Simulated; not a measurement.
Antiferromagnetic (type II) rock-salt MnS was calculated with PBEsol (PAW).

Numerical settings: plane-wave cutoff 520 eV, 12×12×12 k mesh, perturbation theory, spin-polarised with opposed moments, scalar-relativistic PAW data made under PBE.

Cell (measured lattice):

```
CELL_PARAMETERS angstrom
      5.22360     2.61180     2.61180
      2.61180     5.22360     2.61180
      2.61180     2.61180     5.22360
ATOMIC_POSITIONS crystal
  Mn 0.00000 0.00000 0.00000
  Mn 0.50000 0.50000 0.50000
  S  0.25000 0.25000 0.25000
  S  0.75000 0.75000 0.75000
```

Q: Predict the electronic dielectric constant ε∞ and dielectric constant ε0 (ions relaxed).

A: 
electronic dielectric constant ε∞: 12.7
dielectric constant ε0 (ions relaxed): 106

Note: the cell isn't this level's own, so it is under some stress, which shifts stiffness and frequencies.

Computing time: roughly 40 core-minutes.
